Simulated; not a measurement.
# C3H5P: harmonic frequencies at the relaxed geometry in Python

A script is to give harmonic frequencies at the relaxed geometry; the system is C3H5P.

Program: an electronic-structure code, driven from Python. Level of theory: B3LYP/def2-SVP. These are calculated values, not measurements.

## 1. The system

Bond lengths: C1–C2 1.523 Å, C2–C3 1.467 Å, C3–P4 1.542 Å, C1–H5 1.110 Å, C1–H6 1.111 Å, C1–H7 1.111 Å, C2–H8 1.110 Å, C2–H9 1.110 Å. Angles: C1–C2–C3 110.5°, C1–C2–H8 109.6°, C1–C2–H9 109.6°, C3–C2–H8 109.1°, C3–C2–H9 109.1°, H8–C2–H9 108.9°, C2–C1–H5 109.5°, C2–C1–H6 110.4°, C2–C1–H7 110.4°, H5–C1–H6 108.6°, H5–C1–H7 108.6°, H6–C1–H7 109.3°, C2–C3–P4 180.0°.

c3h5p.xyz, read by the script:

```xyz
9

C    -0.91080   -0.47280   -0.14140
C     0.14400    0.62500   -0.08950
C     1.43060    0.08050    0.35680
P     2.78370   -0.49230    0.82610
H    -1.87680   -0.04290   -0.48080
H    -1.05520   -0.91850    0.86630
H    -0.60630   -1.26850   -0.85500
H     0.26900    1.07040   -1.09880
H    -0.17830    1.41910    0.61640
```

## 2. The script

The input, c3h5p.py:

```python
"""Vibrations and zero-point energy of C3H5P."""

from dataclasses import dataclass
import itertools
import warnings

import dft
from ase import Atoms
from ase.data import atomic_numbers, covalent_radii
from ase.thermochemistry import IdealGasThermo
import numpy as np


@dataclass
class RunConfig:
    basis: str = "def2-SVP"
    functional: str = "b3lyp"


opts = RunConfig()


def main() -> None:
    warnings.simplefilter("ignore", dft.DeckWarning)

    mol = dft.Crystal.molecule_from_extxyz("c3h5p.xyz")

    job = (
        mol.calculation()
        .basis(gaussian=opts.basis)
        .functional(opts.functional)
        .accuracy("medium")
    )
    symbols = [site.symbol for site in mol.cartesian_sites]
    start = np.array([site.position_ang for site in mol.cartesian_sites], dtype=float)
    report = job.relax(force_tolerance=0.003, max_steps=100).run(threads=1).report
    end = np.array(report["positions_ang"])

    # pairs closer than 1.2 times the sum of covalent radii, before or after
    radius = [covalent_radii[atomic_numbers[s]] for s in symbols]
    span = lambda where, i, j: np.linalg.norm(where[i] - where[j])
    bonded = [(i, j) for i, j in itertools.combinations(range(len(symbols)), 2) if min(span(start, i, j), span(end, i, j)) < 1.2 * (radius[i] + radius[j])]
    print("pair        before    after (A)")
    for i, j in bonded:
        print(f"{symbols[i]}{i}-{symbols[j]}{j}".ljust(10), f"{span(start, i, j):8.4f} {span(end, i, j):8.4f}")
    for first, second in list(itertools.combinations(bonded, 2)):
        shared = set(first) & set(second)
        if shared and symbols[(j := shared.pop())] != "H":
            i, k = sorted((set(first) | set(second)) - {j})
            u, v = end[i] - end[j], end[k] - end[j]
            angle = np.degrees(np.arccos(np.clip(u @ v / np.linalg.norm(u) / np.linalg.norm(v), -1, 1)))
            print(f"final angle {symbols[i]}{i}-{symbols[j]}{j}-{symbols[k]}{k}: {angle:.2f} deg")

    # frequencies need a stationary point, so they are taken at the relaxed geometry
    minimum = dft.Crystal.molecule()
    for symbol, place in zip(symbols, end):
        minimum = minimum.atom(symbol, place.tolist())
    vibrating = minimum.calculation()
    vibrating = vibrating.basis(gaussian=opts.basis)
    vibrating = vibrating.functional(opts.functional)
    vibrating = vibrating.accuracy("medium")
    vibrating = vibrating.phonons(temperatures=(100, 500, 100))
    vib = vibrating.run(threads=1).report["vibrations"]
    sums = vib["harmonic_sums"]
    modes = [m["omega_inv_cm"] for m in sums["modes_at_gamma"] if m["rigid_motion"] == "no"]
    print("frequencies (1/cm):", " ".join(f"{w:.0f}" for w in modes))
    print("imaginary modes:", sum(w < 0 for w in modes), " zero-point energy:", round(sums["zero_point_energy_ev"], 4), "eV")
    # rigid rotor and ideal gas, symmetry number taken as one
    gas = IdealGasThermo(vib_energies=[w / 8065.544 for w in modes if w > 0], geometry="linear" if len(modes) == 3 * len(symbols) - 5 else "nonlinear",
                         atoms=Atoms(symbols, positions=end), symmetrynumber=1, spin=0.0)
    print(f"H(298 K) - E = {gas.get_enthalpy(298.15, verbose=False):.4f} eV")
    print(f"S(298 K, 1 bar) = {96485.33 * gas.get_entropy(298.15, 1e5, verbose=False):.1f} J/(mol K) with symmetry number 1")


if __name__ == "__main__":
    main()
```

## 3. Launch

The run is started by

```bash
> python c3h5p.py
```

What it wrote:

```text
pair        before    after (A)
C0-C1        1.5233   1.5393
C0-H4        1.1105   1.1012
C0-H5        1.1113   1.1006
C0-H6        1.1113   1.1006
C1-C2        1.4666   1.4641
C1-H7        1.1103   1.1061
C1-H8        1.1103   1.1061
C2-P3        1.5425   1.5508
final angle C1-C0-H4: 110.35 deg
final angle C1-C0-H5: 110.93 deg
final angle C1-C0-H6: 110.93 deg
final angle C0-C1-C2: 113.85 deg
final angle C0-C1-H7: 109.78 deg
final angle C0-C1-H8: 109.78 deg
final angle H4-C0-H5: 108.31 deg
final angle H4-C0-H6: 108.31 deg
final angle H5-C0-H6: 107.91 deg
final angle C2-C1-H7: 108.72 deg
final angle C2-C1-H8: 108.72 deg
final angle C1-C2-P3: 179.05 deg
final angle H7-C1-H8: 105.67 deg
frequencies (1/cm): 173 214 348 494 732 777 984 1067 1068 1258 1310 1391 1430 1466 1474 1614 3009 3038 3045 3125 3131
imaginary modes: 0  zero-point energy: 1.931 eV
H(298 K) - E = 2.0900 eV
S(298 K, 1 bar) = 296.8 J/(mol K) with symmetry number 1
```

Wall time 95 s (1 thread of Arm Neoverse V1, shared host); peak memory 0.29 GiB.

## 4. The runs side by side

From the records of these 2 runs:

| run | kind of run | energy from run 1 (eV) | SCF cycles in all | CPU time (s) |
| --- | --- | --- | --- | --- |
| 1 | relaxation | 0.0000 | 57 | 21 |
| 2 | phonons | 0.0000 | 219 | 72 |

## 5. Path of the relaxation of run 1

Step by step:

| step | E - E(step 1) (eV) | largest force component (eV/Å) |
| --- | --- | --- |
| 1 | 0.0000 | 0.6178 |
| 2 | -0.0312 | 0.2147 |
| 3 | -0.0324 | 0.0512 |
| 4 | -0.0325 | 0.0124 |
| 5 | -0.0325 | 0.0074 |
| 6 | -0.0325 | 0.0011 |

Step 1 is the start.

Before: Bond lengths: C1–C2 1.523 Å, C2–C3 1.467 Å, C3–P4 1.542 Å, C1–H5 1.110 Å, C1–H6 1.111 Å, C1–H7 1.111 Å, C2–H8 1.110 Å, C2–H9 1.110 Å. Angles: C1–C2–C3 110.5°, C1–C2–H8 109.6°, C1–C2–H9 109.6°, C3–C2–H8 109.1°, C3–C2–H9 109.1°, H8–C2–H9 108.9°, C2–C1–H5 109.5°, C2–C1–H6 110.4°, C2–C1–H7 110.4°, H5–C1–H6 108.6°, H5–C1–H7 108.6°, H6–C1–H7 109.3°, C2–C3–P4 180.0°.

After: Bond lengths: C1–C2 1.539 Å, C2–C3 1.464 Å, C3–P4 1.551 Å, C1–H5 1.101 Å, C1–H6 1.101 Å, C1–H7 1.101 Å, C2–H8 1.106 Å, C2–H9 1.106 Å. Angles: C1–C2–C3 113.8°, C1–C2–H8 109.8°, C1–C2–H9 109.8°, C3–C2–H8 108.7°, C3–C2–H9 108.7°, H8–C2–H9 105.7°, C2–C1–H5 110.4°, C2–C1–H6 110.9°, C2–C1–H7 110.9°, H5–C1–H6 108.3°, H5–C1–H7 108.3°, H6–C1–H7 107.9°, C2–C3–P4 179.0°.

## 6. Harmonic frequencies

Frequencies (cm⁻¹; negative: imaginary): 173, 214, 348, 494, 732, 777, 984, 1067, 1068, 1258, 1310, 1391, 1430, 1466, 1474, 1614, 3009, 3038, 3045, 3125, 3131.

## 7. Outcome

| quantity | value |
| --- | --- |
| runs compared | 2 |
| moves of the relaxation of run 1 | 5 |
| energy gained in run 1 | 0.032 eV |
| last largest force component of run 1 | 0.0011 eV/Å |
| highest frequency | 3131 cm⁻¹ |
| imaginary modes | 0 |
| zero-point energy | 1.931 eV |

What this shows: Run 1: After 5 moves the largest shift is 0.059 Å, of atom 4 (P). All frequencies are real, so the geometry is a minimum. The values are harmonic; measured fundamentals also hold anharmonic shifts, mostly downward for stretches. Reading the output:
- The frequencies are harmonic and unscaled, in a modest basis.
- b3lyp holds the VWN-RPA fit, as in Gaussian; the form of ORCA and Turbomole is b3lyp5.
- The result belongs to the one conformer reached from this start, and soft torsions count as harmonic oscillators.
- The entropy takes a symmetry number of 1; a symmetric molecule's is lower by R ln(sigma).
